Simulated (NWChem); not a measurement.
System meant: acetic acid (C2H4O2); SMILES CC(=O)O

Here is an NWChem input.

```
start job
memory heap 200 mb stack 900 mb global 1100 mb
geometry units angstroms noautosym nocenter noautoz
  C     -0.034222     1.388339     0.000000
  C      0.106171    -0.104469     0.000000
  O     -1.089311    -0.716050     0.000000
  O      1.141770    -0.714233     0.000000
  H      0.958245     1.851169     0.000000
  H     -0.602691     1.709942    -0.884811
  H     -0.602691     1.709942     0.884811
  H     -0.905961    -1.668156     0.000000
end
basis spherical
  * library def2-svp
end
dft
  xc m06-2x
  iterations 150
end
property
  shielding 7 1 2 3 4 5 6 8
end
task dft property
```

End of the output:

```
 Vector   19  Occ=0.000000D+00  E= 1.208594D-01
              MO Center= -6.4D-01,  6.7D-01, -1.4D-09, r^2= 6.7D+00
   Bfn.  Coefficient  Atom+Function         Bfn.  Coefficient  Atom+Function
  ----- ------------  ---------------      ----- ------------  ---------------
     3      2.291948  1 C  s                 63     -1.242616  6 H  s
    68     -1.242616  7 H  s                 73      0.875458  8 H  s
    17     -0.665248  2 C  s                 58     -0.591982  5 H  s
     7     -0.382361  1 C  px                 8      0.338070  1 C  py
    36      0.287448  3 O  py                31     -0.231067  3 O  s

 center of mass
 --------------
 x =   0.01701238 y =  -0.12089103 z =   0.00000000

 moments of inertia (a.u.)
 ------------------
         189.642806905620           0.009671058353           0.000000000000
           0.009671058353         157.263864288488           0.000000000000
           0.000000000000           0.000000000000         335.636154765238

     Multipole analysis of the density
     ---------------------------------

     L   x y z        total         alpha         beta         nuclear
     -   - - -        -----         -----         ----         -------
     0   0 0 0     -0.000000    -16.000000    -16.000000     32.000000

     1   1 0 0     -0.585964     -0.007886     -0.007886     -0.570191
     1   0 1 0      0.267974      0.262627      0.262627     -0.257281
     1   0 0 1      0.000000      0.000000      0.000000      0.000000

     2   2 0 0    -20.600283    -50.406818    -50.406818     80.213353
     2   1 1 0      1.992614     -0.054470     -0.054470      2.101554
     2   1 0 1      0.000000      0.000000      0.000000      0.000000
     2   0 2 0    -14.247539    -64.029785    -64.029785    113.812031
     2   0 1 1      0.000000      0.000000      0.000000      0.000000
     2   0 0 2    -16.949652    -11.270578    -11.270578      5.591505

          -----------------------------------------
          Chemical Shielding Tensors (GIAO, in ppm)
          -----------------------------------------

 ------------------------------------------------------------------------
  xm06: d2 not coded                    0
 ------------------------------------------------------------------------
 ------------------------------------------------------------------------
  current input line :
    23: task dft property
 ------------------------------------------------------------------------
 ------------------------------------------------------------------------
 This error has not yet been assigned to a category
 ------------------------------------------------------------------------
 For more information see the NWChem manual at https://nwchemgit.github.io

0: xm06: d2 not coded:Received an Error in Communication
```

Task: What is wrong, and how is it mended?

Result: The program stopped with an error. Cause: this functional's second derivatives, which shieldings need, aren't coded here; the fix takes a hybrid GGA instead. This input runs:
```
start job
memory heap 200 mb stack 900 mb global 1100 mb
geometry units angstroms noautosym nocenter noautoz
  C     -0.034222     1.388339     0.000000
  C      0.106171    -0.104469     0.000000
  O     -1.089311    -0.716050     0.000000
  O      1.141770    -0.714233     0.000000
  H      0.958245     1.851169     0.000000
  H     -0.602691     1.709942    -0.884811
  H     -0.602691     1.709942     0.884811
  H     -0.905961    -1.668156     0.000000
end
basis spherical
  C library def2-svp
  O library def2-svp
  H library def2-svp
end
dft
  xc pbe0
  iterations 150
end
property
  shielding 7 1 2 3 4 5 6 8
end
task dft property
```
It converges to -228.66593 Ha (PBE0/def2-SVP, GIAO).
